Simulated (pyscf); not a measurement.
Thermochemistry of product channels of F–C(F)(O–Si(F)(F)–F)–Si(F)(F)–F + H• on the doublet surface, in eV, from ωB97M-D3(BJ)/def2-TZVP energies (ideal gas, 1 atm, RRHO with modes under 100 cm⁻¹ raised to 100, one conformer, R ln 2 for chiral ones without a mode under 150 cm⁻¹). Structures and frequencies: ωB97X-D3(BJ)/def2-SVP in PySCF.

```json
[
 {"products": "F–CH(F)–Si(F)(F)–F + •O–Si(F)(F)–F", "ΔE": "+0.36", "ΔH(298 K)": "+0.52", "ΔG(600 K)": "-0.04", "ΔG(900 K)": "-0.27"},
 {"products": "F–C•(O–Si(F)(F)–F)–Si(F)(F)–F + HF", "ΔE": "-0.99", "ΔH(298 K)": "-0.85", "ΔG(600 K)": "-1.18", "ΔG(900 K)": "-1.33"}
]
```

The channel to F–CH(F)–Si(F)(F)–F + •O–Si(F)(F)–F turns favourable between 298 and 1200 K (ΔG from +0.23 eV to -0.48 eV).

These are energies of the channels, which say nothing of barriers.
